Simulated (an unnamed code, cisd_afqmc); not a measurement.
Species: CH$_{2}$N, charge 0, doublet. CH2N (SMILES C=[N], doublet).
wB97X-D3(BJ)/def2-SVP geometry:
```
C
N 1 1.2442
H 1 1.1089 2 121.53
H 1 1.1089 3 116.94 2 180.00
```
Charge 0, spin multiplicity 2.

Total energies in cc-pVDZ, 11 correlated electrons, 2 frozen orbitals. Radicals and triplets start from unrestricted determinants; spin-orbit coupling is neglected. Correlated methods leave the cores frozen. No relativity. The Monte Carlo rows (phaseless AFQMC, CISD trial, step 0.005/hartree) carry one-sigma bars that omit the constraint's bias. Outlying blocks are dropped, and bars are widened where a walk drifts. Over all cases where full CI ran beside it in this data, AFQMC minus full CI had a median of +0.1 mEh and passed +0.4 mEh in a tenth of the cases. The UHF reference of CH2N (C=[N], doublet) is spin-contaminated (<S^2> up to 0.20 over the pure value in the sets run).

```tsv
method	program	energy (Eh)	minus AFQMC/CISD (mEh)
HF	unnamed code	-93.44031	294.6 ± 0.2
MP2	unnamed code	-93.68665	48.2 ± 0.2
CCSD	unnamed code	-93.72418	10.7 ± 0.2
CCSD(T)	unnamed code	-93.73339	1.5 ± 0.2
AFQMC/CISD	cisd_afqmc	-93.7349 ± 0.0002	0.0
```

The unnamed code is an electronic-structure program.
